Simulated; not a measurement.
Surface energy of relaxed, unreconstructed slabs of fcc Al (J/m²), each level at its own lattice constant:

```json
[
 {"face": "(100)", "atoms in the slab": "6 (LDA: 8)", "LDA": "1.10", "PBE": "0.93", "PBEsol": "1.08"},
 {"face": "(110)", "atoms in the slab": "12", "LDA": "?", "PBE": "0.99", "PBEsol": "1.16"},
 {"face": "(111)", "atoms in the slab": "6", "LDA": "0.98", "PBE": "0.82", "PBEsol": "0.96"},
 {"face": "(211)", "atoms in the slab": "24", "LDA": "1.12", "PBE": "0.95", "PBEsol": "1.11"}
]
```

### Question
Estimate the withheld value from the ratio of LDA and PBE on the other faces.

### Answer
Ratios: (100) 1.183, (111) 1.195, (211) 1.179; mean 1.186. For the (110) face: 0.99 × 1.186 = 1.17 J/m². The run gives 1.16 J/m².

The lowest value belongs to the (111) face at every level.

The program's density-functional and Hartree–Fock values are scalar-relativistic unless marked +SOC, with PAW data made under PBE.

The program is a quantum-chemistry and plane-wave code.
